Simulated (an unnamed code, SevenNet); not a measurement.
# Volume per atom of 2H WS2 at several levels of theory

No measured value is used here.

```json
[
 {"level (code)": "SevenNet-l3i5 (SevenNet)", "value (Å³/atom)": "21.27"},
 {"level (code)": "LDA (unnamed code)", "value (Å³/atom)": "[?]"},
 {"level (code)": "PBE (unnamed code)", "value (Å³/atom)": "21.93"},
 {"level (code)": "PBE+SOC (unnamed code)", "value (Å³/atom)": "21.83"},
 {"level (code)": "PBEsol (unnamed code)", "value (Å³/atom)": "18.14"},
 {"level (code)": "PBEsol+SOC (unnamed code)", "value (Å³/atom)": "18.12"},
 {"level (code)": "PBE-D3(BJ) (unnamed code)", "value (Å³/atom)": "[?]"},
 {"level (code)": "rVV10 (unnamed code)", "value (Å³/atom)": "18.60"},
 {"level (code)": "r²SCAN (unnamed code)", "value (Å³/atom)": "19.10"},
 {"level (code)": "r²SCAN-D4 (unnamed code)", "value (Å³/atom)": "[?]"},
 {"level (code)": "HSE06 (unnamed code)", "value (Å³/atom)": "20.66"}
]
```

Question: What belongs in the gaps?

Answer: 
- LDA (unnamed code), value (Å³/atom): 17.16
- PBE-D3(BJ) (unnamed code), value (Å³/atom): 17.43
- r²SCAN-D4 (unnamed code), value (Å³/atom): 18.22

Density-functional levels without +SOC have no spin–orbit coupling. LDA, PBE, PBE+SOC, PBEsol, PBEsol+SOC, r²SCAN, HSE06: the cell comes from a level without a dispersion term, which matters for the spacing of layers, chains or molecules. PBE barely binds the layers, so its volume is loosely fixed: the fit to energies gives 21.93 Å³/atom and the fit to pressures 21.83. The difference between PBE and PBE+SOC in the table is therefore no spin–orbit effect. Cutoffs and k meshes differ between the levels. The unnamed code's density-functional and Hartree–Fock values are scalar-relativistic unless marked +SOC, with PAW data made under PBE.

Machine-learned potentials (SevenNet-l3i5) are trained on DFT data, which may include these solids.
